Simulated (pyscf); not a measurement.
7 gas-phase steps of one pattern: hydrogen abstraction on the doublet surface, Al–H or B–H broken and H–H formed. Optimised with ωB97X-D3(BJ)/def2-SVP in PySCF. Electronic energies in eV, from the separated reactants; ΔE‡ and ΔE at ωB97M-D3(BJ)/def2-TZVP. Rows were drawn at random from the steps of this pattern with a verified saddle, stable references and no exit in the data more than 5 kcal/mol lower.

```
row                              step     ΔE   ΔE‡
---  --------------------------------  -----  ----
1     H₂Al–PH₂ + H• → [HAl–PH₂]• + H₂  -0.89     ?
2      H₂Al–Cl + H• -> [HAl–Cl]• + H₂  -0.85  0.15
3      HO–AlH₂ + H• -> [HO–AlH]• + H₂  -0.81  0.14
4    H₂N–AlH₂ + H• -> [H₂N–AlH]• + H₂  -0.74  0.14
5     Cl–BH–Cl + H• → [Cl–B–Cl]• + H₂  +0.12  0.48
6    HO–BH–OH + H• -> [HO–B–OH]• + H₂  +0.23  0.71
7            HB=O + H• -> [B=O]• + H₂  +0.44  0.62
```

Problem. From a straight line through the complete rows, estimate the missing barrier and say how far the line can be trusted.

Solution. Over the 6 complete rows the means are -0.27 (ΔE) and 0.37 (ΔE‡); least squares gives b = 0.43 and a = 0.49 eV, with residuals of 0.06 eV (root mean square; largest 0.12, row 6). For row 1: 0.49 + 0.43 × (-0.89) = 0.11 eV, an extrapolation. The computed barrier is 0.13 eV, 0.02 over the line. The line mostly joins two clusters, Al–H steps with low barriers and B–H steps with high ones. Within either cluster the barrier doesn't rise steadily with ΔE, so the line tells the two kinds of step apart but can't be trusted to rank steps of one kind. Each barrier is that of the saddle found. In row 6 the saddle has both O–H bonds turned away from the breaking B–H bond, while the reactant has only one so turned. That barrier thus includes a change of conformer and may lie above the lowest one, so the order of rows 6 and 7 is uncertain.
